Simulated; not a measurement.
**Cohesive energy of Re (hcp, P6₃/mmc) (energy to part it into free atoms): levels of theory**

Subject: the cohesive energy of Re (hcp, P6₃/mmc) (energy to part it into free atoms). Reaction: Re (hcp) → Re (atom). The value is per atom of the solid.

An isolated Re atom (sextet) in a box of 11 × 11 × 12 Å.

The program with PAW potentials; structures come from PBE relaxations, nuclei static, no net charge. The program runs with its PAW set soft_1. Other levels take these structures, unless marked own geometry. The lattices are those relaxed with PBE, so at other levels the solids can be strained, which adds to the spread. A dispersion term (D3(BJ), or D4 for r2SCAN) was computed beside these levels and is taken off wherever the name lacks it. The runs are scalar-relativistic, without spin-orbit coupling.

```tsv
Functional	value (eV/atom)
PBE	7.83
PBE+D3(BJ)	8.48
LDA	9.62
PBEsol	8.79
RPBE	[?]
r2SCAN+D4	7.75
r2SCAN (own geometry)	7.54
```

**Question.** Complete the blanks.

**Answer.** 
- RPBE, value (eV/atom): 7.07

The levels span 2.55 eV/atom, from RPBE (7.07) to LDA (9.62).

Rough cost of one single point on Re (hcp), against PBEsol's on the same shared machine and with each level's own mesh and cutoff: r2SCAN about 2 times.
